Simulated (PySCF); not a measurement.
## Basis-set dependence of population analyses: `CC1=CCC1=O`

Species: C5H6O.
Geometry (PBE0-D3(BJ)/def2-SVP, Å), atoms numbered from 1 in this order:
```xyz
12
C5H6O angstrom
C      1.9118    0.1067    0.2359
C      0.4451   -0.0362    0.0990
C     -0.4861   -0.9794    0.3752
C     -1.6880   -0.1973   -0.1209
C     -0.6124    0.8785   -0.4285
O     -0.6376    1.9819   -0.8914
H      2.1570    0.9804    0.8605
H      2.3753    0.2836   -0.7477
H      2.3705   -0.7855    0.6843
H     -0.4074   -1.9780    0.8124
H     -2.2102   -0.5987   -1.0058
H     -2.4374    0.0962    0.6333
```

PBE0 throughout (PySCF), one geometry, spherical d and f functions. Geometry: PBE0-D3(BJ)/def2-SVP; no solvent, vibrations or thermal averaging. Atoms taken as equivalent share a column and are averaged. The first 7 of 9 kinds of atom are listed.

Mulliken charges (e):

```json
{"basis": "STO-3G", "functions": "36", "C1": "-0.249", "C2": "-0.024", "C3": "-0.072", "C4": "-0.175", "C5": "+0.167", "O6": "-0.190", "H7/H8/H9": "+0.096"}
{"basis": "6-31G", "functions": "66", "C1": "-0.546", "C2": "+0.100", "C3": "-0.190", "C4": "-0.391", "C5": "+0.245", "O6": "-0.383", "H7/H8/H9": "+0.194"}
{"basis": "pcSseg-0", "functions": "66", "C1": "-0.575", "C2": "-0.149", "C3": "-0.182", "C4": "-0.472", "C5": "+0.307", "O6": "-0.484", "H7/H8/H9": "+0.254"}
{"basis": "6-31G*", "functions": "96", "C1": "-0.613", "C2": "+0.123", "C3": "-0.203", "C4": "-0.442", "C5": "+0.354", "O6": "-0.402", "H7/H8/H9": "+0.202"}
{"basis": "def2-SVP", "functions": "114", "C1": "+0.046", "C2": "-0.139", "C3": "-0.150", "C4": "-0.008", "C5": "+0.075", "O6": "-0.185", "H7/H8/H9": "+0.060"}
{"basis": "cc-pVDZ", "functions": "114", "C1": "-0.012", "C2": "-0.064", "C3": "-0.142", "C4": "+0.031", "C5": "+0.040", "O6": "-0.191", "H7/H8/H9": "+0.067"}
{"basis": "aug-cc-pVDZ", "functions": "192", "C1": "+0.351", "C2": "+0.158", "C3": "+0.342", "C4": "+0.449", "C5": "+0.319", "O6": "-0.619", "H7/H8/H9": "-0.041"}
{"basis": "6-311+G(2d,p)", "functions": "198", "C1": "-0.674", "C2": "+1.121", "C3": "-0.611", "C4": "-0.118", "C5": "-0.185", "O6": "-0.428", "H7/H8/H9": "+0.165"}
{"basis": "def2-TZVP", "functions": "222", "C1": "-0.382", "C2": "+0.057", "C3": "-0.207", "C4": "-0.065", "C5": "+0.074", "O6": "-0.271", "H7/H8/H9": "+0.144"}
{"basis": "cc-pVTZ", "functions": "264", "C1": "-0.277", "C2": "-0.022", "C3": "-0.140", "C4": "-0.141", "C5": "+0.184", "O6": "-0.249", "H7/H8/H9": "+0.112"}
{"basis": "IGLO-III", "functions": "270", "C1": "-0.418", "C2": "-0.044", "C3": "+0.019", "C4": "-0.254", "C5": "+0.422", "O6": "-0.428", "H7/H8/H9": "+0.130"}
```

IAO charges (e):

| basis | functions | C1 | C2 | C3 | C4 | C5 | O6 | H7/H8/H9 |
| --- | --- | --- | --- | --- | --- | --- | --- | --- |
| STO-3G | 36 | -0.412 | -0.053 | -0.100 | -0.304 | +0.196 | -0.183 | +0.148 |
| 6-31G | 66 | -0.453 | -0.039 | -0.114 | -0.337 | +0.340 | -0.367 | +0.166 |
| pcSseg-0 | 66 | -0.438 | -0.053 | -0.106 | -0.347 | +0.329 | -0.347 | +0.163 |
| 6-31G* | 96 | -0.435 | -0.046 | -0.109 | -0.327 | +0.384 | -0.390 | +0.160 |
| def2-SVP | 114 | -0.425 | -0.046 | -0.107 | -0.322 | +0.378 | -0.382 | +0.156 |
| cc-pVDZ | 114 | -0.436 | -0.045 | -0.114 | -0.328 | +0.383 | -0.383 | +0.160 |
| aug-cc-pVDZ | 192 | -0.446 | -0.043 | -0.116 | -0.332 | +0.393 | -0.405 | +0.164 |
| 6-311+G(2d,p) | 198 | -0.448 | -0.044 | -0.116 | -0.333 | +0.394 | -0.407 | +0.165 |
| def2-TZVP | 222 | -0.447 | -0.045 | -0.116 | -0.334 | +0.396 | -0.405 | +0.164 |
| cc-pVTZ | 264 | -0.448 | -0.045 | -0.116 | -0.335 | +0.394 | -0.401 | +0.164 |
| IGLO-III | 270 | -0.449 | -0.044 | -0.116 | -0.334 | +0.395 | -0.407 | +0.165 |

Hirshfeld charges (e):

| basis | functions | C1 | C2 | C3 | C4 | C5 | O6 | H7/H8/H9 |
| --- | --- | --- | --- | --- | --- | --- | --- | --- |
| STO-3G | 36 | -0.030 | -0.025 | -0.024 | -0.037 | +0.106 | -0.145 | +0.026 |
| 6-31G | 66 | -0.094 | -0.005 | -0.022 | -0.072 | +0.144 | -0.247 | +0.050 |
| pcSseg-0 | 66 | -0.100 | -0.004 | -0.018 | -0.078 | +0.144 | -0.230 | +0.049 |
| 6-31G* | 96 | -0.093 | -0.004 | -0.020 | -0.072 | +0.145 | -0.251 | +0.050 |
| def2-SVP | 114 | -0.109 | -0.001 | -0.018 | -0.085 | +0.150 | -0.240 | +0.052 |
| cc-pVDZ | 114 | -0.104 | -0.002 | -0.018 | -0.083 | +0.143 | -0.233 | +0.052 |
| aug-cc-pVDZ | 192 | -0.116 | -0.006 | -0.019 | -0.093 | +0.144 | -0.248 | +0.057 |
| 6-311+G(2d,p) | 198 | -0.108 | -0.009 | -0.018 | -0.087 | +0.141 | -0.251 | +0.056 |
| def2-TZVP | 222 | -0.112 | -0.005 | -0.018 | -0.090 | +0.144 | -0.249 | +0.056 |
| cc-pVTZ | 264 | -0.113 | -0.003 | -0.018 | -0.090 | +0.146 | -0.246 | +0.056 |
| IGLO-III | 270 | -0.116 | -0.006 | -0.018 | -0.093 | +0.143 | -0.249 | +0.057 |

ESP-fitted charges (e):

```tsv
basis	functions	C1	C2	C3	C4	C5	O6	H7/H8/H9
STO-3G	36	-0.577	+0.047	-0.036	-0.445	+0.470	-0.326	+0.168
6-31G	66	-0.606	+0.054	-0.147	-0.430	+0.613	-0.511	+0.187
pcSseg-0	66	-0.699	+0.024	-0.131	-0.537	+0.678	-0.515	+0.215
6-31G*	96	-0.669	+0.108	-0.117	-0.424	+0.506	-0.445	+0.199
def2-SVP	114	-0.591	+0.066	-0.112	-0.402	+0.523	-0.450	+0.181
cc-pVDZ	114	-0.603	+0.080	-0.107	-0.402	+0.484	-0.424	+0.184
aug-cc-pVDZ	192	-0.668	+0.097	-0.123	-0.427	+0.557	-0.492	+0.201
6-311+G(2d,p)	198	-0.702	+0.125	-0.137	-0.419	+0.531	-0.484	+0.209
def2-TZVP	222	-0.701	+0.123	-0.127	-0.422	+0.527	-0.475	+0.208
cc-pVTZ	264	-0.677	+0.116	-0.124	-0.412	+0.507	-0.459	+0.202
IGLO-III	270	-0.678	+0.116	-0.131	-0.407	+0.529	-0.482	+0.202
```

Some averages cover members that differ in this geometry, most widely: H7/H8/H9, Mulliken in aug-cc-pVDZ -0.140 to +0.009 e.

**Question.** Which scheme is steadiest as the basis changes?

**Answer.** Largest range over the bases for any column: Hirshfeld 0.11 e, ESP-fitted 0.21 e, IAO 0.22 e, Mulliken 1.27 e. Hirshfeld charges move least and Mulliken charges most, counted in e. Without the minimal STO-3G basis the ranges are Hirshfeld 0.02, ESP-fitted 0.19, IAO 0.07, Mulliken 1.27 e.

**Question.** How much do the charges still move between the two largest bases, cc-pVTZ and IGLO-III?

**Answer.** At most, over all atoms: Mulliken 0.238 e, IAO 0.006 e, Hirshfeld 0.003 e, ESP-fitted 0.023 e.

**Question.** What do the same runs give for the total energy, the frontier levels and the dipole moment?

**Answer.** 
```
        basis  energy (Eh)  HOMO (eV)  LUMO (eV)  μ (D)
       STO-3G    -265.6256      -4.27       1.82   1.89
        6-31G    -268.9185      -7.03      -1.07   3.31
     pcSseg-0    -268.3685      -7.29      -1.38   3.21
       6-31G*    -268.9988      -6.90      -0.93   3.13
     def2-SVP    -268.8077      -7.08      -1.17   3.07
      cc-pVDZ    -269.0216      -6.96      -1.05   2.99
  aug-cc-pVDZ    -269.0369      -7.19      -1.35   3.42
6-311+G(2d,p)    -269.0799      -7.23      -1.36   3.44
    def2-TZVP    -269.1019      -7.18      -1.30   3.34
      cc-pVTZ    -269.0941      -7.14      -1.24   3.26
     IGLO-III    -269.1074      -7.21      -1.35   3.41
```

The dipole is fixed by the density alone, so its range of 1.55 D shows that the density itself changes with the basis, not only its division among atoms.

Cost: 11 timed runs behind this (inputs of 12 atoms) took 2.6 to 30 s of wall time each (median 8.9 s), on one thread (processor not recorded). Of these: PBE0/STO-3G NMR shielding, 2.6 s; PBE0/6-31G NMR shielding, 4.9 s; PBE0/def2-SVP NMR shielding, 7.9 s; PBE0/6-311+G(2d,p) NMR shielding, 18 s; PBE0/def2-TZVP NMR shielding, 22 s; PBE0/IGLO-III NMR shielding, 30 s. Each time covers all that its run computed.
